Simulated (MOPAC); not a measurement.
**PM3 run of C2H3F2N (SMILES [H]/N=C/C(F)F)**

Aim: the vertical ionisation energy of C2H3F2N at PM3, from 2 runs. 

The results are computed with MOPAC 23.2.5.

5 further runs of the same task are left out: 5 set aside as unsound or not needed.

**1. The molecule**

The species is C2H3F2N (8 atoms), meant as a singlet with charge 0. As SMILES, `[H]/N=C/C(F)F`. Geometry: optimised at PM3. This is one conformer, not always the lowest.

Bond lengths: N1–C2 1.278 Å, C2–C3 1.535 Å, C3–F4 1.357 Å, C3–F5 1.357 Å, N1–H6 0.986 Å, C2–H7 1.100 Å, C3–H8 1.111 Å. Angles: N1–C2–C3 117.6°, C2–C3–F4 111.0°, C2–C3–F5 111.0°, F4–C3–F5 103.0°, N1–C2–H7 126.4°, C3–C2–H7 116.0°, C2–N1–H6 117.8°, C2–C3–H8 114.1°, F4–C3–H8 108.6°, F5–C3–H8 108.6°.

**2. Vibrational wavenumbers at PM3**

Contents of c2h3f2n.mop:

```
FORCE THERMO(200,600,200) PM3 AUX(PRECISION=6) THREADS=1
job C2H3F2N

N     -1.243495 +1     0.929342 +1     0.257652 +1
C     -0.122529 +1     0.561087 +1    -0.233099 +1
C      0.420988 +1    -0.811971 +1     0.186998 +1
F      0.657573 +1    -1.593204 +1    -0.897421 +1
F      1.649366 +1    -0.695642 +1     0.752497 +1
H     -1.594932 +1     1.811102 +1    -0.010212 +1
H      0.502544 +1     1.133591 +1    -0.934778 +1
H     -0.240159 +1    -1.367443 +1     0.886597 +1
```

Started as:

```bash
mopac c2h3f2n.mop
```

c2h3f2n.out:

```text
MOPAC v23.2.5
PM3 CALCULATION RESULTS
[...]
           Empirical Formula: C2 H3 N F2  =     8 atoms
      MOLECULAR POINT GROUP   :   Cs
[...]
 DIPOLE           X         Y         Z       TOTAL
 POINT-CHG.    -1.480    -0.509     0.015     1.566
 HYBRID         0.306    -1.276     0.002     1.313
 SUM           -1.174    -1.785     0.018     2.137
          GRADIENT NORM =   0.01716
[...]
          ZERO POINT ENERGY      33.511 KCAL/MOL
[...]
 FREQUENCY            41.46         N 1 -- C 2         +27.1% (911.4%)      0.0%
[...]
 FREQUENCY           376.13         C 2 -- C 3         +24.4% (120.1%)      0.0%
[...]
 FREQUENCY          1874.25         N 1 -- C 2         +52.1% (100.3%)     99.7%
[...]
 FREQUENCY          2847.02         C 3 -- H 8         +95.8% ( 99.9%)     99.9%
[...]
 FREQUENCY          2993.72         C 2 -- H 7         +96.3% ( 99.8%)    100.0%
[...]
 FREQUENCY          3480.74         N 1 -- H 6         +99.1% (100.0%)     99.9%
[...]
   TEMP. (K)   PARTITION FUNCTION   H.O.F.    ENTHALPY  HEAT CAPACITY ENTROPY
                                   KCAL/MOL   CAL/MOLE    CAL/K/MOL  CAL/K/MOL
 298.00  VIB.     0.9741D+01                  1358.1698     9.9116     9.0812
         ROT.     0.8468D+05                   888.2803     2.9808    25.5290
         INT.     0.8249D+06                  2246.4501    12.8924    34.6102
         TRA.     0.6795D+27                  1480.4672     4.9680    39.0150
         TOT.                      -79.325    3726.9173    17.8604    73.6251
 200.00  VIB.     0.4682D+01                   578.0665     6.0349     5.9582
         ROT.     0.4656D+05                   596.1613     2.9808    24.3403
[...]
           FORCE CONSTANT IN CARTESIAN COORDINATES (Millidynes/A)
    ATOM   CHEMICAL       X               Y               Z
   NUMBER   SYMBOL  FORCE CONSTANT  FORCE CONSTANT  FORCE CONSTANT
      1       N       15.002249        6.955474        0.884895
      2       C       16.603876        8.161928        2.590145
      3       C       11.399990        8.014474       11.431882
      4       F        4.047806        0.796056        6.622300
      5       F        3.921327        0.822697        6.722138
      6       H        2.071054        5.300880        0.400971
      7       H        2.139300        3.546433        0.331797
      8       H        2.000491        3.155173        0.592187
[...]
 * JOB ENDED NORMALLY *
[...]
```

Run time: 0.12 s. Hardware: 1 thread of Arm Neoverse N1, shared host.

**3. The doublet cation: a single-point energy at PM3**

Contents of mol.mop:

```
PM3 DOUBLET 1SCF DISP CHARGE=1 AUX(PRECISION=6) THREADS=1


N     -1.243495 +1     0.929342 +1     0.257652 +1
C     -0.122529 +1     0.561087 +1    -0.233099 +1
C      0.420988 +1    -0.811971 +1     0.186998 +1
F      0.657573 +1    -1.593204 +1    -0.897421 +1
F      1.649366 +1    -0.695642 +1     0.752497 +1
H     -1.594932 +1     1.811102 +1    -0.010212 +1
H      0.502544 +1     1.133591 +1    -0.934778 +1
H     -0.240159 +1    -1.367443 +1     0.886597 +1
```

Started as:

```bash
mopac mol.mop
```

mol.out:

```text
MOPAC v23.2.5
PM3 CALCULATION RESULTS
[...]
           Empirical Formula: C2 H3 N F2  =     8 atoms
      MOLECULAR POINT GROUP   :   Cs
[...]
     SCF FIELD WAS ACHIEVED
[...]
                              SUM =        159.07235 KCAL/MOL = FINAL HEAT OF FORMATION
          TOTAL ENERGY            =      -1315.56737 EV
          ELECTRONIC ENERGY       =      -3503.46996 EV
          CORE-CORE REPULSION     =       2187.90258 EV
          COSMO AREA              =        101.99 SQUARE ANGSTROMS
          COSMO VOLUME            =         84.76 CUBIC ANGSTROMS
          IONIZATION POTENTIAL    =         18.396864 EV
          ALPHA SOMO LUMO (EV)    =        -18.397 -7.510
          BETA  SOMO LUMO (EV)    =        -18.691 -9.890
          NO. OF ALPHA ELECTRONS  =         15
          NO. OF BETA  ELECTRONS  =         14
          MOLECULAR WEIGHT        =         79.0492         POINT GROUP:  Cs
[...]
                             CARTESIAN COORDINATES
   1    N       -1.243495000     0.929342000     0.257652000
   2    C       -0.122529000     0.561087000    -0.233099000
   3    C        0.420988000    -0.811971000     0.186998000
   4    F        0.657573000    -1.593204000    -0.897421000
   5    F        1.649366000    -0.695642000     0.752497000
   6    H       -1.594932000     1.811102000    -0.010212000
   7    H        0.502544000     1.133591000    -0.934778000
   8    H       -0.240159000    -1.367443000     0.886597000
           Empirical Formula: C2 H3 N F2  =     8 atoms
      MOLECULAR POINT GROUP   :   Cs
[...]
              NET ATOMIC CHARGES AND DIPOLE CONTRIBUTIONS
  ATOM NO.   TYPE          CHARGE      No. of ELECS.   s-Pop       p-Pop
    1          N           0.549432        4.4506     1.35714     3.09343
    2          C          -0.119776        4.1198     1.27901     2.84076
    3          C           0.254321        3.7457     1.15818     2.58750
    4          F          -0.088365        7.0884     1.77813     5.31024
    5          F          -0.088359        7.0884     1.77814     5.31022
    6          H           0.141698        0.8583     0.85830
    7          H           0.234356        0.7656     0.76564
    8          H           0.116693        0.8833     0.88331
 DIPOLE           X         Y         Z       TOTAL
 POINT-CHG.    -6.071     5.789     0.527     8.406
 HYBRID        -0.269     0.603    -0.170     0.682
 SUM           -6.340     6.393     0.357     9.011
[...]
                    (S**2)  =    0.785362
[...]
 * JOB ENDED NORMALLY *
[...]
```

It took 0.04 s on 1 thread of Arm Neoverse N1, shared host.

**4. Results**

At PM3:

```
                                          quantity           value
                     run 2, PM3: heat of formation  -79.3 kcal/mol
            run 2, PM3: lowest harmonic wavenumber         41 cm⁻¹
           run 2, PM3: highest harmonic wavenumber       3481 cm⁻¹
                     run 2, PM3: zero-point energy    140.2 kJ/mol
                      doublet cation: total energy    -48.34621 Eh
        doublet cation: HOMO energy (over α and β)       -18.40 eV
        doublet cation: LUMO energy (over α and β)        -9.89 eV
                 doublet cation: heat of formation  159.1 kcal/mol
                              doublet cation: ⟨S²⟩           0.785
vertical ionisation energy (to the doublet cation)       10.338 eV
```

**Reading.** Removing an electron at fixed nuclei costs 10.34 eV (997 kJ/mol). All 18 modes (run 2, PM3) are real, so the shape is a minimum at this level.
